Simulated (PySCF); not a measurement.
# H2O: NMR shifts at several levels of theory, part 2 of 2

PySCF 2.14.0. Atoms count from 0. Earlier steps stand in the parts before.

### 8 Shielding tensors: LC-wPBE/3-21G

Job settings and geometry (Å):

```
{"job": {"kind": "nmr", "xc": "LC-wPBE", "basis": "3-21G", "pop": false}, "charge": 0, "multiplicity": 1}
O      0.004291     0.378521    -0.002555
H     -0.768585    -0.189524    -0.011120
H      0.775774    -0.191535     0.001121
```

With the program's defaults for keys left out, this is: GIAO LC-wPBE/3-21G NMR shielding, non-relativistic, gas phase.

The program printed:

```text
coarse grid: 2328 points
cycle   1  E = -75.8535200143  dE = -9.675e-02  |g| = 5.857e-01  |ddm| = 1.187e+00
cycle   2  E = -75.8803506333  dE = -2.683e-02  |g| = 4.748e-01  |ddm| = 5.636e-01
cycle   3  E = -75.9137077748  dE = -3.336e-02  |g| = 1.193e-02  |ddm| = 2.248e-01
cycle   4  E = -75.9137699673  dE = -6.219e-05  |g| = 2.112e-03  |ddm| = 2.120e-02
cycle   5  E = -75.9137719788  dE = -2.012e-06  |g| = 4.201e-04  |ddm| = 4.277e-03
final grid: 21952 points
cycle   6  E = -75.9292302428  dE = -1.401e-05  |g| = 1.686e-03  |ddm| = 6.502e-03
cycle   7  E = -75.9292306220  dE = -3.792e-07  |g| = 1.102e-03  |ddm| = 1.558e-03
cycle   8  E = -75.9292308141  dE = -1.921e-07  |g| = 1.971e-04  |ddm| = 6.924e-04
cycle   9  E = -75.9292308251  dE = -1.098e-08  |g| = 2.697e-05  |ddm| = 2.622e-04
cycle  10  E = -75.9292308257  dE = -6.112e-10  |g| = 2.802e-06  |ddm| = 9.611e-05
converged SCF energy = -75.9292308257

GIAO shielding tensors (ppm)
atom      isotropic    diamagn.    paramagn.     s11        s22        s33       span
  0 O      336.499     385.632     -49.134    318.503    336.518    354.474     35.971
  1 H       32.972      30.367       2.605     26.454     28.143     44.319     17.865
  2 H       32.971      30.365       2.606     26.453     28.142     44.317     17.864
```

It took 0.2 s on 1 thread, shared host.

Key values: δ O0 0.0, H1 0.37 ppm (means over like atoms).

### 9 Shielding tensors: HSE06/3-21G

Job settings and geometry (Å):

```
{"job": {"kind": "nmr", "xc": "HSE06", "basis": "3-21G", "pop": false}, "charge": 0, "multiplicity": 1}
O      0.004291     0.378521    -0.002555
H     -0.768585    -0.189524    -0.011120
H      0.775774    -0.191535     0.001121
```

With the program's defaults for keys left out, this is: GIAO HSE06/3-21G NMR shielding, non-relativistic, gas phase.

The program printed:

```text
coarse grid: 2328 points
cycle   1  E = -75.8128430940  dE = -2.535e-03  |g| = 6.496e-01  |ddm| = 1.208e+00
cycle   2  E = -75.7842932210  dE =  2.855e-02  |g| = 7.779e-01  |ddm| = 9.078e-01
cycle   3  E = -75.8866290566  dE = -1.023e-01  |g| = 6.136e-03  |ddm| = 5.088e-01
cycle   4  E = -75.8866392915  dE = -1.023e-05  |g| = 8.815e-04  |ddm| = 7.689e-03
cycle   5  E = -75.8866394241  dE = -1.327e-07  |g| = 5.889e-05  |ddm| = 6.711e-04
final grid: 21952 points
cycle   6  E = -75.8981040667  dE = -1.124e-05  |g| = 2.524e-03  |ddm| = 6.617e-03
cycle   7  E = -75.8981035621  dE =  5.046e-07  |g| = 3.123e-03  |ddm| = 3.399e-03
cycle   8  E = -75.8981051885  dE = -1.626e-06  |g| = 4.755e-05  |ddm| = 1.735e-03
cycle   9  E = -75.8981051889  dE = -4.582e-10  |g| = 3.698e-06  |ddm| = 3.311e-05
converged SCF energy = -75.8981051889

GIAO shielding tensors (ppm)
atom      isotropic    diamagn.    paramagn.     s11        s22        s33       span
  0 O      331.809     385.413     -53.604    313.802    333.880    347.747     33.945
  1 H       33.006      30.171       2.835     26.529     28.261     44.228     17.699
  2 H       33.005      30.169       2.836     26.528     28.260     44.226     17.698
```

It took 0.2 s on 1 thread, shared host.

This run: δ O0 0.0, H1 0.25 ppm (means over like atoms).

### 10 Shielding tensors: revPBE/3-21G

Job settings and geometry (Å):

```
{"job": {"kind": "nmr", "xc": "revPBE", "basis": "3-21G", "pop": false}, "charge": 0, "multiplicity": 1}
O      0.004291     0.378521    -0.002555
H     -0.768585    -0.189524    -0.011120
H      0.775774    -0.191535     0.001121
```

Method: GIAO revPBE/3-21G NMR shielding, non-relativistic, gas phase.

The program printed:

```text
coarse grid: 2328 points
cycle   1  E = -75.8428027803  dE =  4.162e-02  |g| = 7.129e-01  |ddm| = 1.226e+00
cycle   2  E = -75.7225752220  dE =  1.202e-01  |g| = 1.063e+00  |ddm| = 1.310e+00
cycle   3  E = -75.9316368196  dE = -2.091e-01  |g| = 2.564e-02  |ddm| = 8.973e-01
cycle   4  E = -75.9317917775  dE = -1.550e-04  |g| = 3.391e-03  |ddm| = 3.169e-02
cycle   5  E = -75.9317940841  dE = -2.307e-06  |g| = 1.543e-04  |ddm| = 2.715e-03
final grid: 21952 points
cycle   6  E = -75.9438533128  dE = -1.153e-05  |g| = 8.650e-04  |ddm| = 6.449e-03
cycle   7  E = -75.9438534663  dE = -1.535e-07  |g| = 2.529e-04  |ddm| = 1.048e-03
cycle   8  E = -75.9438534724  dE = -6.113e-09  |g| = 1.505e-04  |ddm| = 2.001e-04
cycle   9  E = -75.9438534763  dE = -3.922e-09  |g| = 7.268e-06  |ddm| = 1.065e-04
cycle  10  E = -75.9438534764  dE = -1.117e-11  |g| = 8.264e-08  |ddm| = 6.767e-06
converged SCF energy = -75.9438534764

GIAO shielding tensors (ppm)
atom      isotropic    diamagn.    paramagn.     s11        s22        s33       span
  0 O      323.995     384.181     -60.186    306.475    328.102    337.409     30.934
  1 H       33.375      30.372       3.004     27.026     29.058     44.042     17.016
  2 H       33.374      30.370       3.005     27.025     29.058     44.040     17.015
```

Wall time 0.1 s (1 thread, shared host).

In short: δ O0 0.0, H1 -0.10 ppm (means over like atoms).

### 11 Nuclear shieldings: OLYP/3-21G

Job settings and geometry (Å):

```
{"job": {"kind": "nmr", "xc": "OLYP", "basis": "3-21G", "pop": false}, "charge": 0, "multiplicity": 1}
O      0.004291     0.378521    -0.002555
H     -0.768585    -0.189524    -0.011120
H      0.775774    -0.191535     0.001121
```

Method: GIAO OLYP/3-21G NMR shielding, non-relativistic, gas phase.

The program printed:

```text
coarse grid: 2328 points
cycle   1  E = -75.8438733037  dE =  4.040e-02  |g| = 7.093e-01  |ddm| = 1.229e+00
cycle   2  E = -75.7153760177  dE =  1.285e-01  |g| = 1.065e+00  |ddm| = 1.412e+00
cycle   3  E = -75.9340800114  dE = -2.187e-01  |g| = 2.631e-02  |ddm| = 9.917e-01
cycle   4  E = -75.9342469285  dE = -1.669e-04  |g| = 3.505e-03  |ddm| = 3.393e-02
cycle   5  E = -75.9342497494  dE = -2.821e-06  |g| = 8.076e-05  |ddm| = 3.625e-03
final grid: 21952 points
cycle   6  E = -75.9426991417  dE = -1.047e-05  |g| = 3.619e-03  |ddm| = 8.148e-03
cycle   7  E = -75.9426973369  dE =  1.805e-06  |g| = 4.740e-03  |ddm| = 4.613e-03
cycle   8  E = -75.9427010380  dE = -3.701e-06  |g| = 3.690e-04  |ddm| = 3.300e-03
cycle   9  E = -75.9427010676  dE = -2.961e-08  |g| = 3.454e-06  |ddm| = 3.533e-04
cycle  10  E = -75.9427010676  dE = -2.956e-12  |g| = 7.652e-08  |ddm| = 3.999e-06
converged SCF energy = -75.9427010676

GIAO shielding tensors (ppm)
atom      isotropic    diamagn.    paramagn.     s11        s22        s33       span
  0 O      322.636     384.223     -61.587    306.037    327.707    334.164     28.127
  1 H       33.359      30.286       3.073     27.014     29.116     43.946     16.932
  2 H       33.358      30.284       3.074     27.013     29.116     43.945     16.931
```

Wall time 0.1 s (1 thread, shared host).

Key values: δ O0 0.0, H1 -0.03 ppm (means over like atoms).

### 12 NMR shieldings: HCTH407/3-21G

Job settings and geometry (Å):

```
{"job": {"kind": "nmr", "xc": "HCTH407", "basis": "3-21G", "pop": false}, "charge": 0, "multiplicity": 1}
O      0.004291     0.378521    -0.002555
H     -0.768585    -0.189524    -0.011120
H      0.775774    -0.191535     0.001121
```

Method: GIAO HCTH407/3-21G NMR shielding, non-relativistic, gas phase.

The program printed:

```text
coarse grid: 2328 points
cycle   1  E = -75.8529895611  dE =  4.272e-02  |g| = 7.393e-01  |ddm| = 1.229e+00
cycle   2  E = -75.7366037644  dE =  1.164e-01  |g| = 1.067e+00  |ddm| = 1.327e+00
cycle   3  E = -75.9490469767  dE = -2.124e-01  |g| = 2.568e-02  |ddm| = 9.049e-01
cycle   4  E = -75.9492370519  dE = -1.901e-04  |g| = 5.070e-03  |ddm| = 4.094e-02
cycle   5  E = -75.9492419061  dE = -4.854e-06  |g| = 1.372e-04  |ddm| = 3.650e-03
final grid: 21952 points
cycle   6  E = -75.9602144227  dE = -1.302e-05  |g| = 1.109e-03  |ddm| = 9.455e-03
cycle   7  E = -75.9602146531  dE = -2.304e-07  |g| = 4.936e-04  |ddm| = 1.316e-03
cycle   8  E = -75.9602146735  dE = -2.041e-08  |g| = 2.928e-04  |ddm| = 4.051e-04
cycle   9  E = -75.9602146891  dE = -1.556e-08  |g| = 2.939e-06  |ddm| = 2.117e-04
cycle  10  E = -75.9602146891  dE = -2.046e-12  |g| = 8.285e-08  |ddm| = 3.224e-06
converged SCF energy = -75.9602146891

GIAO shielding tensors (ppm)
atom      isotropic    diamagn.    paramagn.     s11        s22        s33       span
  0 O      324.480     384.876     -60.396    306.854    328.380    338.205     31.351
  1 H       33.198      30.209       2.989     26.828     28.826     43.940     17.112
  2 H       33.197      30.207       2.989     26.827     28.825     43.938     17.111
```

Wall time 0.1 s (1 thread, shared host).

This run: δ O0 0.0, H1 0.07 ppm (means over like atoms).

### 13 Nuclear shieldings: wB97X/3-21G

Job settings and geometry (Å):

```
{"job": {"kind": "nmr", "xc": "wB97X", "basis": "3-21G", "pop": false}, "charge": 0, "multiplicity": 1}
O      0.004291     0.378521    -0.002555
H     -0.768585    -0.189524    -0.011120
H      0.775774    -0.191535     0.001121
```

Method: GIAO wB97X/3-21G NMR shielding, non-relativistic, gas phase.

The program printed:

```text
coarse grid: 2328 points
cycle   1  E = -75.8834566673  dE = -9.108e-02  |g| = 5.882e-01  |ddm| = 1.188e+00
cycle   2  E = -75.9094811935  dE = -2.602e-02  |g| = 4.824e-01  |ddm| = 5.753e-01
cycle   3  E = -75.9442497703  dE = -3.477e-02  |g| = 1.045e-02  |ddm| = 2.323e-01
cycle   4  E = -75.9442960747  dE = -4.630e-05  |g| = 1.685e-03  |ddm| = 1.786e-02
cycle   5  E = -75.9442972881  dE = -1.213e-06  |g| = 3.089e-04  |ddm| = 3.243e-03
final grid: 21952 points
cycle   6  E = -75.9538371779  dE = -1.247e-05  |g| = 2.726e-03  |ddm| = 4.974e-03
cycle   7  E = -75.9538376991  dE = -5.211e-07  |g| = 2.095e-03  |ddm| = 2.410e-03
cycle   8  E = -75.9538383565  dE = -6.574e-07  |g| = 1.331e-04  |ddm| = 1.040e-03
cycle   9  E = -75.9538383604  dE = -3.868e-09  |g| = 8.327e-06  |ddm| = 1.097e-04
cycle  10  E = -75.9538383604  dE = -2.196e-11  |g| = 5.962e-07  |ddm| = 1.105e-05
converged SCF energy = -75.9538383604

GIAO shielding tensors (ppm)
atom      isotropic    diamagn.    paramagn.     s11        s22        s33       span
  0 O      334.126     385.964     -51.838    315.345    334.547    352.486     37.141
  1 H       33.030      30.358       2.672     26.534     28.215     44.342     17.808
  2 H       33.029      30.356       2.673     26.533     28.214     44.340     17.807
```

Wall time 0.2 s (1 thread, shared host).

This run: δ O0 0.0, H1 0.37 ppm (means over like atoms).

### 14 Comparing the runs: NMR shifts

Isotropic shieldings (ppm), means over like atoms, with basis size and wall time:

```csv
run,H1,O0,functions,time
mPW1PW91/3-21G,33.01,331.4,13,0.1 s
WP04/3-21G,32.95,319.6,13,0.1 s
B97-2/3-21G,33.07,329.7,13,0.1 s
BHandHLYP/3-21G,32.92,333.9,13,0.1 s
CAM-B3LYP/3-21G,33.01,332.4,13,0.2 s
wB97X-D/3-21G,32.98,332.5,13,0.2 s
LC-wPBE/3-21G,32.97,336.5,13,0.2 s
HSE06/3-21G,33.01,331.8,13,0.2 s
revPBE/3-21G,33.37,324.0,13,0.1 s
OLYP/3-21G,33.36,322.6,13,0.1 s
HCTH407/3-21G,33.20,324.5,13,0.1 s
wB97X/3-21G,33.03,334.1,13,0.2 s
```

### 15 Results

What follows sums up all 2 parts.

| quantity | value |
| --- | --- |
| 1H shifts against TMS (mPW1PW91/3-21G, means over atoms taken as alike) | 0.29 ppm |
| shieldings of O (mPW1PW91/3-21G) | O0 331.4 ppm |
| range of the shielding of O0 | 319.6 to 336.5 ppm |

What this shows: Single values in the summary come from the first run of each kind that ended normally (mPW1PW91/3-21G), which need not be the best level. At mPW1PW91/3-21G: The widest tensor belongs to O0: span 35 ppm, with a paramagnetic part of -54 ppm. Across the 12 runs the shielding of O0 moves most, between 319.6 (WP04/3-21G) and 336.5 ppm (LC-wPBE/3-21G).
